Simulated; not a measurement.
# Reading a saddle point

A first-order saddle point of C2H2ClF3, closed shell, PBE0-D4/def2-TZVP, with one imaginary mode of 1819i cm⁻¹:

```json
{"atom": "F1", "x (Å)": "-1.7814", "y (Å)": "0.1575", "z (Å)": "-0.1927"}
{"atom": "C2", "x (Å)": "0.0027", "y (Å)": "-0.6848", "z (Å)": "0.0904"}
{"atom": "Cl3", "x (Å)": "0.1035", "y (Å)": "-1.7212", "z (Å)": "-1.2197"}
{"atom": "F4", "x (Å)": "-0.3084", "y (Å)": "-1.2264", "z (Å)": "1.2197"}
{"atom": "C5", "x (Å)": "0.5258", "y (Å)": "0.6360", "z (Å)": "0.0921"}
{"atom": "F6", "x (Å)": "1.2591", "y (Å)": "0.9822", "z (Å)": "-0.9912"}
{"atom": "H7", "x (Å)": "0.9532", "y (Å)": "0.9671", "z (Å)": "1.0357"}
{"atom": "H8", "x (Å)": "-0.7544", "y (Å)": "0.8896", "z (Å)": "-0.0343"}
```

Computed with an electronic-structure code (basis: def2-TZVPP and def2-QZVPP); correlated methods freeze the cores. Extrapolation: Hartree–Fock as exp(−7.88 √X), correlation as X^−2.97.

Q: Which contacts change along the imaginary mode, and what lies on either side? (Judge from chemistry; the calculation decides.)

A: By the calculation: The step is C₂H₂ClF₃ (FCC(F)(F)Cl) → C₂HClF₂ (FC=C(F)Cl) + HF, with the molecules in contact on both sides. Shortening one way: F1–H8; lengthening the same way: F1–C2, C5–H8.
| pair | one side (Å) | saddle (Å) | other side (Å) |
| --- | --- | --- | --- |
| F1–H8 | 2.58 | 1.27 | 0.93 |
| F1–C2 | 1.34 | 1.99 | 3.25 |
| C5–H8 | 1.09 | 1.31 | 2.26 |

Q: Which side is lower, and how far does the saddle lie above each? (To be estimated.)

A: Computed: The side with F1–C2, C5–H8 short is lower by 25.03 kcal/mol; the saddle lies 78.20 kcal/mol above it and 53.17 kcal/mol above the other (CCSD(T) at an estimated basis limit (MP2 extrapolated from triple and quadruple zeta, plus CCSD(T) − MP2 in triple zeta); electronic energies).

No T1 diagnostic of these runs exceeds 0.018.

For scale, one of the runs: CCSD(T)/def2-TZVPP, 225 basis functions, launched by `dft run in.yaml --threads 4 --pin off --events-out ev --progress --plain --max-ram 9574MiB`. Time: 2.6 min of wall clock on 4 CPU threads of a Oxide Virtual Turin-like; the host was shared. Peak host memory: 4.1 GiB.
